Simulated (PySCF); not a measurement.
How the method moves the bond dissociation enthalpies of butyraldehyde

Structure: `CCCC=O` (C4H8O). Numbering: `[CH3:1][CH2:2][CH2:3][CH:4]=[O:5]`

All levels share the PBE0-D3(BJ)/def2-SVP structures and the GFN2-xTB thermal terms; only the single-point energies (PySCF) change. Values are bond dissociation enthalpies (298 K, kJ/mol).

| level | C2–C3 | C3–C4 | C3–H | C4–H | C1–H | time |
| --- | --- | --- | --- | --- | --- | --- |
| TPSS-D3(BJ)/def2-TZVP (grid 3) | 300 | 319 | 357 | 362 | 414 | 5 min |
| B97-2/def2-TZVP | 315 | 336 | 353 | 357 | 412 | 100 s |
| PBE0-D3(BJ)/def2-TZVP | 323 | 342 | 355 | 357 | 407 | – |
| PBE0-D3(BJ)/def2-SVPD | 334 | 355 | 356 | 362 | 408 | 73 s |

Times are wall times for all single points of a level on 1 thread of Arm Neoverse V1, a shared host; the dash marks the run that also made the structures. TPSS ran on a slower path of this set-up, which computes the density-fitting integrals anew in every SCF cycle while the other levels store them. So the times needn't show the usual order of cost, and those levels read slower than they are.

The widest spread is that of C3–C4: 35 kJ/mol, from 319 to 355.

Caveats: the order of C3–H and C4–H is undecided: the gaps lie inside the method's error (some 10 kJ/mol, one structure a species); radicals beside a multiple bond are drawn in one resonance form, and their spin spreads.

Differences come from unrounded values, so a last digit can differ from that of the printed terms.
